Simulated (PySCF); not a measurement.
# Calibrating a computed deprotonation enthalpy (ΔH)

These are calculated values, ωB97X-D3(BJ)/ma-def2-TZVP in PySCF (grid level 2) at geometries from PBE0-D3(BJ)/ma-def2-SVP. The prefix ma- adds one diffuse s and one diffuse p function on all atoms but H. Zero-point and thermal terms (298.15 K, 1 bar) come from unscaled PBE0-D3(BJ)/ma-def2-SVP harmonic frequencies, with soft modes damped to free rotors in the entropy.

| molecule | computed / kJ/mol | measured / kJ/mol |
| --- | --- | --- |
| imidazole, `c1c[nH]cn1` (C3H4N2) | 1475 | 1464 |
| pyrazole, `c1cn[nH]c1` (C3H4N2) | 1496 | ? |
| `C=CC#N` (C3H3N) | 1572 | 1553 |
| `CC(C)C#N` (C4H7N) | 1588 | 1569 |
| N-methylmethanimine, `C=NC` (C2H5N) | 1638 | 1609 |
| `CCNC` (C3H9N) | 1661 | 1653 |
| dimethylamine, `CNC` (C2H7N) | 1665 | 1656 |
| ethanamine, `CCN` (C2H7N) | 1683 | 1671 |

Task: Fit a straight line to the complete rows and predict the measured value of pyrazole, `c1cn[nH]c1` (C3H4N2).

Result: measured = -26.3 + 1.007·computed (7 points, rms 7 kJ/mol, correlation 0.995). At 1496 this gives 1480 kJ/mol; the measured value is 1479 kJ/mol, so the fit is off by 1.

Measured values: NIST Chemistry WebBook, evaluated or the median of agreeing entries.

N-methylmethanimine: the gap is larger than usual, and may come from another state, site, conformer or species, from the functional or basis, or from an outlying measurement.

(pyrazole) Run with `OMP_NUM_THREADS=1 python redox_run.py task.json out` on 1 thread of Intel Xeon Platinum 8259CL @ 2.50GHz, a shared host. Structures, frequencies and single points: 12 min of wall time.
